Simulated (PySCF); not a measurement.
# C2H3N3 (1H-1,2,4-triazole) at 6 levels

We compute a comparison of 6 runs (HF/STO-3G, HF/3-21G, B3LYP/6-31G*, PBE0/def2-SVP, MP2/3-21G, MP2/def2-SVP) of C2H3N3 (1H-1,2,4-triazole). 

The calculation is run with PySCF 2.14.0.

**1. The molecule**

C2H3N3: 8 atoms, total charge 0, spin state singlet. As SMILES, `c1nc[nH]n1`. Geometry: relaxed at PBE0-D4/def2-TZVP.

Bond lengths: C1–N2 1.355 Å, N2–C3 1.313 Å, C3–N4 1.340 Å, C1–N5 1.316 Å, N4–N5 1.340 Å, C1–H6 1.079 Å, C3–H7 1.080 Å, N4–H8 1.005 Å. Some angles: C1–N2–C3 102.7°, N2–C1–N5 115.0°, N2–C3–N4 109.8°, C3–N4–N5 110.5°, C1–N5–N4 102.0°, N2–C1–H6 123.3°, N5–C1–H6 121.6°, N2–C3–H7 126.7°, N4–C3–H7 123.6°, C3–N4–H8 129.4°.

**2. Energy and gradient at HF/STO-3G (run 1)**

Contents of run.py:

```python
import pyscf.grad
from pyscf import gto

mol = gto.M(
    atom=[
    ('C', (-0.530960, 1.103010, -0.164660)),
    ('N', (0.765900, 0.955480, 0.199070)),
    ('C', (0.902380, -0.348850, 0.256780)),
    ('N', (-0.258410, -0.940460, -0.057820)),
    ('N', (-1.193820, -0.021370, -0.332430)),
    ('H', (-1.000220, 2.063970, -0.309960)),
    ('H', (1.798670, -0.892590, 0.514800)),
    ('H', (-0.483540, -1.919190, -0.105790)),
],
    verbose=4,
    basis='sto-3g',
    max_memory=1860,
)

myscf = mol.RHF()
myscf.conv_tol = 1e-10
myscf.kernel()
if not myscf.converged:
    myscf = myscf.newton().run(myscf.mo_coeff, myscf.mo_occ)

energy = myscf.e_tot
print('E = %.10f Eh' % energy)
grad = myscf.Gradients().kernel()
dip = myscf.dip_moment()
pop, q = myscf.mulliken_pop()
```

Launch:

```console
$ OMP_NUM_THREADS=1 python run.py
```

Log:

```text
PySCF version 2.14.0

[... 64 lines left out ...]
converged SCF energy = -237.733291401099
[... 11 lines left out ...]
----------------------------------------------
Dipole moment(X, Y, Z, Debye):  0.43336, -2.80075,  0.16304
 ** Mulliken pop  **
pop of  0 C 1s            1.99314
pop of  0 C 2s            1.08805
pop of  0 C 2px           0.85851
pop of  0 C 2py           0.93232
pop of  0 C 2pz           1.04501
pop of  1 N 1s            1.99613
pop of  1 N 2s            1.66121
pop of  1 N 2px           1.24072
pop of  1 N 2py           1.23174
pop of  1 N 2pz           1.14582
pop of  2 C 1s            1.99309
pop of  2 C 2s            1.07786
pop of  2 C 2px           0.89029
pop of  2 C 2py           0.88206
pop of  2 C 2pz           1.02143
pop of  3 N 1s            1.99485
pop of  3 N 2s            1.42516
pop of  3 N 2px           1.12440
pop of  3 N 2py           1.12481
pop of  3 N 2pz           1.56477
pop of  4 N 1s            1.99642
pop of  4 N 2s            1.67312
pop of  4 N 2px           1.36321
pop of  4 N 2py           0.94535
pop of  4 N 2pz           1.17945
pop of  5 H 1s            0.90849
pop of  6 H 1s            0.89757
pop of  7 H 1s            0.74503
 ** Mulliken atomic charges  **
charge of    0C =      0.08298
charge of    1N =     -0.27562
charge of    2C =      0.13527
charge of    3N =     -0.23399
charge of    4N =     -0.15755
charge of    5H =      0.09151
charge of    6H =      0.10243
charge of    7H =      0.25497
```

Wall time 1.8 s (1 thread of Intel Xeon at 2.70GHz, shared host); peak memory 0.12 GiB.

**3. Energy and gradient at HF/3-21G (run 2)**

Contents of calc.py:

```python
from pyscf import gto, scf

mol = gto.M(
    atom='''
C       -0.530960       1.103010      -0.164660
N        0.765900       0.955480       0.199070
C        0.902380      -0.348850       0.256780
N       -0.258410      -0.940460      -0.057820
N       -1.193820      -0.021370      -0.332430
H       -1.000220       2.063970      -0.309960
H        1.798670      -0.892590       0.514800
H       -0.483540      -1.919190      -0.105790
''',
    max_memory=1860,
    verbose=4,
    basis='3-21g',
)

myscf = scf.RHF(mol)
myscf.conv_tol = 1e-10
myscf.kernel()
if not myscf.converged:
    myscf = myscf.newton().run(myscf.mo_coeff, myscf.mo_occ)

e_final = myscf.e_tot
print('E(%s) = %.9f' % ('HF', e_final))
grad = myscf.nuc_grad_method().kernel()
dip = myscf.dip_moment()
pop, q = myscf.mulliken_pop()
```

Launch:

```console
$ OMP_NUM_THREADS=1 python calc.py
```

Log:

```text
PySCF version 2.14.0

[... 66 lines left out ...]
converged SCF energy = -239.424323336593
[... 12 lines left out ...]
Dipole moment(X, Y, Z, Debye):  0.65993, -3.06384,  0.23015
[... 21 lines left out ...]
pop of  2 C 3s            0.63145
pop of  2 C 2px           0.56017
pop of  2 C 2py           0.59944
pop of  2 C 2pz           0.43569
pop of  2 C 3px           0.24486
pop of  2 C 3py           0.20154
pop of  2 C 3pz           0.52721
pop of  3 N 1s            1.98825
pop of  3 N 2s            0.36890
pop of  3 N 3s            1.28574
pop of  3 N 2px           0.60084
pop of  3 N 2py           0.60204
pop of  3 N 2pz           0.67625
pop of  3 N 3px           0.56688
pop of  3 N 3py           0.68157
pop of  3 N 3pz           0.89103
pop of  4 N 1s            1.99030
pop of  4 N 2s            0.39608
pop of  4 N 3s            1.42499
pop of  4 N 2px           0.67173
pop of  4 N 2py           0.53329
pop of  4 N 2pz           0.51508
pop of  4 N 3px           0.70583
pop of  4 N 3py           0.37438
pop of  4 N 3pz           0.70523
pop of  5 H 1s            0.47331
pop of  5 H 2s            0.25208
pop of  6 H 1s            0.47010
pop of  6 H 2s            0.23980
pop of  7 H 1s            0.43104
pop of  7 H 2s            0.16220
 ** Mulliken atomic charges  **
charge of    0C =      0.24386
charge of    1N =     -0.63152
charge of    2C =      0.39461
charge of    3N =     -0.66151
charge of    4N =     -0.31692
charge of    5H =      0.27461
charge of    6H =      0.29010
charge of    7H =      0.40675
```

It took 2.9 s on 1 thread of Intel Xeon at 2.70GHz, shared host; peak memory 0.12 GiB.

Runs 3 to 5 aren't shown in full; the table further down has their settings and results.

**4. Energy and gradient at MP2/def2-SVP (run 6)**

Contents of job.py:

```python
# c1nc[nH]n1
import pyscf.grad
from pyscf import gto, scf, mp

mol = gto.Mole()
mol.atom = '''
C     -1.003369     2.084387    -0.311162
N      1.447341     1.805596     0.376188
C      1.705251    -0.659231     0.485244
N     -0.488324    -1.777212    -0.109264
N     -2.255993    -0.040383    -0.628202
H     -1.890142     3.900338    -0.585740
H      3.398994    -1.686751     0.972831
H     -0.913758    -3.626743    -0.199914
'''
mol.spin = 0
mol.max_memory = 1860
mol.charge = 0
mol.unit = 'bohr'
mol.basis = 'def2-svp'
mol.verbose = 3
mol.build()

mf = scf.RHF(mol)
mf.conv_tol = 1e-10
mf.kernel()
if not mf.converged:
    mf = mf.newton().run(mf.mo_coeff, mf.mo_occ)

pt = mp.MP2(mf, frozen=5).run()
e_tot = pt.e_tot
print(f'total energy: {e_tot:.8f} hartree')
grad = pt.Gradients().kernel()
mf.analyze()
```

Launch:

```console
$ OMP_NUM_THREADS=1 python job.py
```

Log:

```text
converged SCF energy = -240.62008361314
[... 16 lines left out ...]
MO #5   energy= -11.2883392108682  occ= 2
[... 7 lines left out ...]
MO #13  energy= -0.646365386710807 occ= 2
[... 7 lines left out ...]
MO #21  energy= 0.214239502392554  occ= 0
[... 7 lines left out ...]
MO #29  energy= 0.632752644664337  occ= 0
[... 7 lines left out ...]
MO #37  energy= 0.92643242831057   occ= 0
[... 7 lines left out ...]
MO #45  energy= 1.14222294826713   occ= 0
[... 7 lines left out ...]
MO #53  energy= 1.57670426239538   occ= 0
[... 7 lines left out ...]
MO #61  energy= 2.20311590371899   occ= 0
[... 7 lines left out ...]
MO #69  energy= 2.70313055640983   occ= 0
[... 7 lines left out ...]
MO #77  energy= 3.21586583389452   occ= 0
[... 7 lines left out ...]
MO #85  energy= 3.98589463939414   occ= 0
[... 9 lines left out ...]
Dipole moment(X, Y, Z, Debye):  0.71712, -2.96599,  0.24461
```

It took 20 s on 1 thread of Intel Xeon at 2.70GHz, shared host; peak memory 0.45 GiB.

**5. All runs side by side**

| run | level | Cartesian functions | integration grid | energy (Eh) | dipole moment (D) of the reference | HOMO energy (eV) | LUMO energy (eV) | wall time |
| --- | --- | --- | --- | --- | --- | --- | --- | --- |
| 1 | HF/STO-3G | no | – | -237.733291 | 2.84 | -8.69 | 7.42 | 1.8 s |
| 2 | HF/3-21G | no | – | -239.424323 | 3.14 | -10.38 | 4.54 | 2.9 s |
| 3 | B3LYP/6-31G* (Cartesian functions) | yes | 5 | -242.248577 | 2.89 | -7.39 | 0.26 | 33 s |
| 4 | PBE0/def2-SVP | no | 5 | -241.803779 | 2.96 | -7.88 | 0.24 | 44 s |
| 5 | MP2/3-21G | no | – | -239.923403 | 3.14 | -10.38 | 4.54 | 5.1 s |
| 6 | MP2/def2-SVP | no | – | -241.365620 | 3.06 | -10.32 | 4.29 | 20 s |

**6. What came out**

```
                                          quantity          value
                               run 6: total energy  -241.36562 Eh
       run 6: dipole moment (Hartree–Fock density)         3.06 D
        run 6: HOMO energy (Hartree–Fock orbitals)      -10.32 eV
        run 6: LUMO energy (Hartree–Fock orbitals)        4.29 eV
      run 6: HOMO–LUMO gap (Hartree–Fock orbitals)       14.61 eV
run 6: correlation energy (5 core orbitals frozen)     -745.5 mEh
                   run 6: largest force on an atom     1.032 eV/Å
```

What this shows: Over runs 1, 2, 3, 4 the dipole moment (its size) runs from 2.84 D (HF/STO-3G) to 3.14 D (HF/3-21G). Over runs 1, 2, 3, 4 the HOMO–LUMO gap runs from 7.65 eV (B3LYP/6-31G*) to 16.11 eV (HF/STO-3G). The two ends differ in method and basis. Totals of different functionals can't be ranked against each other. In run 1 the basis is minimal, so the values are rough. All runs together took 1.8 min, the longest 44 s.
